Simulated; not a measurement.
Two isomers of C5H8: A = `C=CC(=C)C`, B = `CC#CCC`.

Gas-phase electronic energies from the program, PBE0-D4/def2-TZVP geometries. CCSD(T)/CBS is the MP2 limit (def2-TZVPP, def2-QZVPP) plus CCSD(T) − MP2 in def2-TZVPP, frozen cores. DFT in def2-TZVPP. B3LYP here is the variant with VWN-RPA as its local correlation; programs differ in this. Each species was taken in one conformer, which may not be the lowest.

**Question.** Which isomer does CCSD(T)/CBS put lower? Give the gap. (Estimate.)

**Answer.** The calculation gave: A, by 50.9 kJ/mol.

**Question.** Give E(B) − E(A) in kJ/mol with PBE-D4, HF/def2-TZVPP, CCSD(T)/def2-SVP, PBE0-D4, BLYP-D4, B3LYP, CCSD/def2-TZVPP. (Best estimate.)

**Answer.** Computed: PBE-D4 54.9, HF/def2-TZVPP 40.9, CCSD(T)/def2-SVP 48.8, PBE0-D4 51.5, BLYP-D4 59.3, B3LYP 48.4, CCSD/def2-TZVPP 46.8. None reverses the order clearly.

**Question.** Does the order hold for the free energy at 298.15 K (harmonic terms from PBE0-D4)? (An estimate is asked.)

**Answer.** The calculation gave: Yes: G(B) − G(A) = +42.9 kJ/mol, for one conformer each. Modes under 60 cm⁻¹, often nearly free rotors, make the harmonic entropy too high.

Largest T1 diagnostic: 0.011.

From r2SCAN to r2SCAN0 (25 % exact exchange), in def2-TZVPP and without D4, E(B) − E(A) moves by −3.8 kJ/mol. Leaving LDA and LC-ωPBE aside and taking each functional with its dispersion term where it has one, the values, not all of them listed here, spread over 17.0 kJ/mol, from PBE-QIDH to revPBE-D4. LDA lies +7.0 kJ/mol from PBE without D4.

Wall times of runs on species here (13 atoms): revPBE-D4/def2-TZVPP single point (2 runs), 1.4 to 2.1 s each; PBE-D4/def2-TZVPP single point (2 runs), 2.1 to 2.7 s each; PBE0-D4/def2-TZVP relaxation (2 runs), 17 to 20 s each; PBE0-D4/def2-TZVP vibrational analysis (2 runs), 2.7 min each. They ran on 4 threads of Arm Neoverse V1 or Intel Xeon Platinum 8488C. The hosts were shared with other jobs. The program was a development build.
